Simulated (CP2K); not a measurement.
# B3LYP/6-31G(d) (spherical functions) run of BH3 (borane)

What is the vertical electron affinity of BH3 (borane) at B3LYP/6-31G* (spherical functions)? 

Program for the calculation: CP2K 2026.2.

1 further run of the same task is left out (set aside as unsound or not needed).

## Step 1: The structure to begin with

BH3 has 4 atoms, charge 0, and is taken as a singlet. SMILES: `B`. The coordinates come from a PBE0-D4/def2-TZVP relaxation.

Bond lengths: B1–H2 1.193 Å, B1–H3 1.193 Å, B1–H4 1.193 Å. Angles: H2–B1–H3 120.0°, H2–B1–H4 120.0°, H3–B1–H4 120.0°.

## Step 2: The energy at B3LYP/6-31G(d) (spherical functions)

job.inp reads:

```
&GLOBAL
  PROJECT job
  RUN_TYPE ENERGY
  PRINT_LEVEL MEDIUM
&END

&FORCE_EVAL
  METHOD Quickstep
  &DFT
    BASIS_SET_FILE_NAME ./6_31gs.basis
    POTENTIAL_FILE_NAME POTENTIAL
    CHARGE 0
    MULTIPLICITY 1
    &QS
      METHOD GAPW
      EPS_DEFAULT 1.0E-10
    &END
    &MGRID
      CUTOFF 280
      REL_CUTOFF 50
      NGRIDS 4
    &END
    &POISSON
      PERIODIC NONE
      POISSON_SOLVER WAVELET
    &END
    &SCF
      SCF_GUESS ATOMIC
      EPS_SCF 1.0E-07
      MAX_SCF 80
      ADDED_MOS 10
      &DIAGONALIZATION
        ALGORITHM STANDARD
      &END
      &MIXING
        METHOD DIRECT_P_MIXING
        ALPHA 0.4
      &END
    &END
    &XC
      &XC_FUNCTIONAL
        &HYB_GGA_XC_B3LYP
        &END
      &END
      &HF
        FRACTION 0.2
        &SCREENING
          EPS_SCHWARZ 1.0E-10
          SCREEN_ON_INITIAL_P F
        &END
        &INTERACTION_POTENTIAL
          POTENTIAL_TYPE COULOMB
        &END
        &MEMORY
          MAX_MEMORY 1050
        &END
      &END
    &END
    &PRINT
      &MOMENTS
        PERIODIC F
        REFERENCE COM
        MAX_MOMENT 1
      &END
      &MO ON
        ENERGIES T
        OCCUPATION_NUMBERS T
        NDIGITS 6
        &EACH
          QS_SCF 0
        &END
        ADD_LAST NUMERIC
      &END
      &LOWDIN ON
      &END
      &HIRSHFELD OFF
      &END
      &MO_MOLDEN ON
        NDIGITS 8
      &END
    &END
  &END
  &SUBSYS
    &CELL
      ABC [angstrom] 11.9 11.9 11.9
      PERIODIC NONE
    &END
    &COORD
      UNIT bohr
      B      0.0262672    -0.0285349    -0.0096376
      H      1.8560890     0.7213085     1.0748762
      H     -0.5219424    -2.2143811     0.0812582
      H     -1.2555340     1.4076570    -1.1846693
    &END
    &TOPOLOGY
      &CENTER_COORDINATES
      &END
    &END
    &KIND B
      BASIS_SET 6-31Gs
      POTENTIAL ALL
      LEBEDEV_GRID 194
      RADIAL_GRID 100
    &END
    &KIND H
      BASIS_SET 6-31Gs
      POTENTIAL ALL
      LEBEDEV_GRID 194
      RADIAL_GRID 100
    &END
  &END
&END
```

Run with:

```
$ OMP_NUM_THREADS=1 cp2k.psmp -i job.inp > job.out 2>&1
```

What it wrote:

```text
CP2K| version string:                                       CP2K version 2026.2
[...]
 GLOBAL| Method name                                                        CP2K
[...]
 GLOBAL| Run type                                                         ENERGY
[...]
 DFT| Spin restricted Kohn-Sham (RKS) calculation                            RKS
 DFT| Multiplicity                                                             1
[...]
 DFT| Charge                                                                   0
[...]
 FUNCTIONAL| HYB_GGA_XC_B3LYP:
[...]
 QS| Method:                                                                GAPW
[...]
 QS| Density cutoff [a.u.]:                                                140.0
[...]
 QS| Relative density cutoff [a.u.]:                                        25.0
[...]
                             - Atoms:                                          4
[...]
                             - Spherical basis functions:                     20
[...]
 Number of electrons:                                                          8
[...]
     1 P_Mix/Diag. 0.40E+00    1.8     0.73887110       -26.4764074787 -2.65E+01
[...]
    12 DIIS/Diag.  0.39E-07    1.3     0.00000003       -26.6124680142 -3.87E-13
  *** SCF run converged in    12 steps ***
[...]
  Overlap energy of the core charge distribution:               0.00001566626713
  Self energy of the core charge distribution:                -20.48375968541510
  Core Hamiltonian energy:                                     -4.99514265831348
  Hartree energy:                                               9.44083233737167
  Exchange-correlation energy:                                 -1.82631322010551
  Hartree-Fock Exchange energy:                                -0.98545485580195
[...]
                     Mulliken Population Analysis
 #  Atom  Element  Kind  Atomic population                           Net charge
       1     B        1          5.000586                             -0.000586
       2     H        2          0.999808                              0.000192
       3     H        2          0.999807                              0.000193
       4     H        2          0.999799                              0.000201
 # Total charge                              8.000000                 -0.000000
[...]
  Dipole moment [Debye]
    X=  0.7072255E-04 Y= -0.3233483E-04 Z= -0.1679917E-03  Total=      0.0001851
 ENERGY| Total FORCE_EVAL ( QS ) energy [hartree]            -26.612468014204765
[...]
```

It took 18 s on 1 thread of Intel Xeon 6975P-C (Granite Rapids), shared host; peak memory 0.81 GiB.

## Step 3: The doublet anion at the same level

molecule.xyz reads:

```xyz
4

B      0.013900    -0.015100    -0.005100
H      0.982200     0.381700     0.568800
H     -0.276200    -1.171800     0.043000
H     -0.664400     0.744900    -0.626900
```

molecule.inp reads:

```
&FORCE_EVAL
    METHOD Quickstep
    &DFT
        BASIS_SET_FILE_NAME ./6_31gs.basis
        POTENTIAL_FILE_NAME POTENTIAL
        CHARGE -1
        MULTIPLICITY 2
        UKS T
        &QS
            METHOD GAPW
            EPS_DEFAULT 1.0E-10
        &END QS
        &MGRID
            CUTOFF 280
            REL_CUTOFF 50
            NGRIDS 4
        &END MGRID
        &POISSON
            PERIODIC NONE
            POISSON_SOLVER WAVELET
        &END POISSON
        &SCF
            SCF_GUESS ATOMIC
            EPS_SCF 1.0E-07
            MAX_SCF 80
            ADDED_MOS 3
            &DIAGONALIZATION
                ALGORITHM STANDARD
            &END DIAGONALIZATION
            &MIXING
                METHOD DIRECT_P_MIXING
                ALPHA 0.4
            &END MIXING
        &END SCF
        &XC
            &XC_FUNCTIONAL
                &HYB_GGA_XC_B3LYP
                &END HYB_GGA_XC_B3LYP
            &END XC_FUNCTIONAL
            &HF
                FRACTION 0.2
                &SCREENING
                    EPS_SCHWARZ 1.0E-10
                &END SCREENING
                &MEMORY
                    MAX_MEMORY 1050
                &END MEMORY
            &END HF
        &END XC
        &PRINT
            &MOMENTS
                PERIODIC F
                REFERENCE COM
                MAX_MOMENT 1
            &END MOMENTS
            &MO ON
                ENERGIES T
                OCCUPATION_NUMBERS T
                NDIGITS 6
                &EACH
                    QS_SCF 0
                &END EACH
                ADD_LAST NUMERIC
            &END MO
            &LOWDIN ON
            &END LOWDIN
            &HIRSHFELD OFF
            &END HIRSHFELD
        &END PRINT
    &END DFT
    &SUBSYS
        &CELL
            ABC 11.9 11.9 11.9
            PERIODIC NONE
        &END CELL
        &TOPOLOGY
            COORD_FILE_NAME molecule.xyz
            COORD_FILE_FORMAT XYZ
            &CENTER_COORDINATES
            &END CENTER_COORDINATES
        &END TOPOLOGY
        &KIND B
            BASIS_SET 6-31Gs
            POTENTIAL ALL
            LEBEDEV_GRID 194
            RADIAL_GRID 100
        &END KIND
        &KIND H
            BASIS_SET 6-31Gs
            POTENTIAL ALL
            LEBEDEV_GRID 194
            RADIAL_GRID 100
        &END KIND
    &END SUBSYS
&END FORCE_EVAL

&GLOBAL
    PROJECT molecule
    RUN_TYPE ENERGY
    PRINT_LEVEL MEDIUM
&END GLOBAL
```

Run with:

```
$ OMP_NUM_THREADS=1 cp2k.psmp -i molecule.inp > molecule.out 2>&1
```

What it wrote:

```text
CP2K| version string:                                       CP2K version 2026.2
[...]
 GLOBAL| Method name                                                        CP2K
[...]
 GLOBAL| Run type                                                         ENERGY
[...]
 DFT| Spin unrestricted (spin-polarized) Kohn-Sham calculation               UKS
 DFT| Multiplicity                                                             2
[...]
 DFT| Charge                                                                  -1
[...]
 FUNCTIONAL| HYB_GGA_XC_B3LYP:
[...]
 QS| Method:                                                                GAPW
[...]
 QS| Density cutoff [a.u.]:                                                140.0
[...]
 QS| Relative density cutoff [a.u.]:                                        25.0
[...]
                             - Atoms:                                          4
[...]
                             - Spherical basis functions:                     20
[...]
 Number of electrons:                                                          5
[...]
     1 P_Mix/Diag. 0.40E+00    2.6     0.48257588       -28.3160312131 -2.83E+01
[...]
    13 DIIS/Diag.  0.68E-07    2.1     0.00000004       -26.5747030934 -7.57E-13
  *** SCF run converged in    13 steps ***
[...]
  Overlap energy of the core charge distribution:               0.00001566626665
  Self energy of the core charge distribution:                -20.48375968541510
  Core Hamiltonian energy:                                     -4.75550670305888
  Hartree energy:                                               9.48880432168849
  Exchange-correlation energy:                                 -2.03744824122287
  Hartree-Fock Exchange energy:                                -1.03139766740446
[...]
  Ideal and single determinant S**2 :                    0.750000       0.753663
[...]
                     Mulliken Population Analysis
 #  Atom  Element  Kind  Atomic population (alpha,beta) Net charge  Spin moment
       1     B        1         3.345020     2.153202    -0.498221     1.191818
       2     H        2         0.551663     0.615602    -0.167265    -0.063939
       3     H        2         0.551663     0.615602    -0.167265    -0.063939
       4     H        2         0.551655     0.615594    -0.167249    -0.063940
 # Total charge and spin        5.000000     4.000000    -1.000000     1.000000
[...]
  Dipole moment [Debye]
    X= -0.1078296E-03 Y=  0.3272785E-04 Z=  0.4855348E-04  Total=      0.0001227
 ENERGY| Total FORCE_EVAL ( QS ) energy [hartree]            -26.574703093416712
[...]
```

Wall time 30 s (1 thread of Intel Xeon 6975P-C (Granite Rapids), shared host); peak memory 1 GiB.

## Step 4: Summary of results

Level: B3LYP/6-31G* (spherical functions).

```
                                         quantity         value
                        singlet BH3: total energy  -26.61247 Eh
                       singlet BH3: dipole moment        0.00 D
                         singlet BH3: HOMO energy      -9.57 eV
                         singlet BH3: LUMO energy      -1.78 eV
                       singlet BH3: HOMO–LUMO gap       7.78 eV
                      doublet anion: total energy  -26.57470 Eh
doublet anion: HOMO energy (highest over α and β)       3.99 eV
 doublet anion: LUMO energy (lowest over α and β)       7.52 eV
                              doublet anion: ⟨S²⟩         0.754
vertical electron affinity (to the doublet anion)     -1.028 eV
```

In words: The anion lies 1.03 eV (99 kJ/mol) above the neutral: the electron isn't bound at this level, and such a value depends on the basis. Without diffuse functions anions come out too high. The HOMO (doublet anion) lies at positive energy, 3.99 eV; only total energies tell whether the electron is bound.
